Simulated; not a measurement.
System: antiferromagnetic (type II) rock-salt NiO. Method: r²SCAN-D4 (PAW). An interatomic distance lies near a switch of the D4 dispersion term, which can move the relaxed cell and the pressures.

Run with plane-wave cutoff 560 eV, 14×14×14 k mesh, Fermi–Dirac smearing 0.01 eV, spin-polarised with opposed moments, scalar-relativistic PAW data made under PBE.

Response to compression and expansion:

Shape and atoms are relaxed at each volume.

```tsv
V (Å³/atom)	P (GPa)	direct gap at Γ (eV)	smallest gap on the k mesh (eV)	c of the 6-atom hexagonal cell, spin order ignored (Å)
8.594	10.15	3.760	2.384	7.070
8.773	4.75	3.720	2.379	7.121
8.952	-0.01	3.595	2.373	7.172
9.131	-4.23	3.476	2.366	7.221
```

The fundamental gap (2.37 eV at the equilibrium volume, with added k points) lies elsewhere than Γ–Γ.

Note: without U or exact exchange, gaps and moments of open d shells tend to come out too small.
